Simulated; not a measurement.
The cluster C5H5⁻. The state is a singlet with charge -1. Geometry PBE-D4/def2-SVPD, basis def2-TZVPD.

Cartesian coordinates in Å:
```
C -0.3751 -0.3496 -0.7109
C 0.5671 -0.2109 1.1518
C 0.5564 -1.1634 0.1720
C -0.3634 0.7045 0.3740
C 0.2699 1.0431 -1.0171
H 1.2180 -2.0285 -0.0298
H -0.5297 1.6198 -1.5690
H -1.2809 1.1644 0.7854
H 1.2398 -0.0412 2.0152
H -1.3021 -0.7382 -1.1715
```

```csv
run,HOMO (eV),LUMO (eV)
A,1.58,3.74
B,0.77,4.64
C,0.87,4.25
D,1.75,3.99
E,1.84,3.72
```

Another isomer (singlet) lies 4.38 eV lower at PBE0-D4/def2-TZVPD; other spin states weren't run for this one.

The runs used B97M-V, PBE, PBE0, r2SCAN, r2SCAN0. Estimate which is which.

A B97M-V (0 % exact exchange); B r2SCAN0 (25 % exact exchange); C PBE0 (25 % exact exchange); D r2SCAN (0 % exact exchange); E PBE (0 % exact exchange). Exact exchange lowers occupied and raises empty levels; among semilocal functionals meta-GGAs tend to open the gap a little, and such runs are hard to tell apart. The gap grows from 1.89 eV (PBE) to 3.88 eV (r2SCAN0). The restricted singlet is unstable towards broken spin symmetry in Hartree–Fock (as tested in another run); at B97M-V/def2-TZVPD, r2SCAN0-D4/def2-TZVPD, PBE0-D4/def2-TZVPD, r2SCAN-D4/def2-TZVPD and others this wasn't settled. At B97M-V/def2-TZVPD, r2SCAN0-D4/def2-TZVPD, PBE0-D4/def2-TZVPD, r2SCAN-D4/def2-TZVPD and others the highest occupied level of the charge -1 singlet lies above zero (up to 1.84 eV). The electron is either unbound and held by the finite basis, or the level is raised by self-interaction error.

Wall time of the runs with 10 atoms in the input: PBE0-D4/def2-TZVPD single point, 7.5 s; PBE-D4/def2-TZVPD single point, 10 s; r2SCAN-D4/def2-TZVPD single point, 11 s; r2SCAN0-D4/def2-TZVPD single point, 12 s; B97M-V/def2-TZVPD single point, 17 s. They ran on 4 threads of Intel Xeon at 2.5 GHz. This isn't a like-for-like benchmark. The hosts were shared, so the times are rough. The program was a development build.
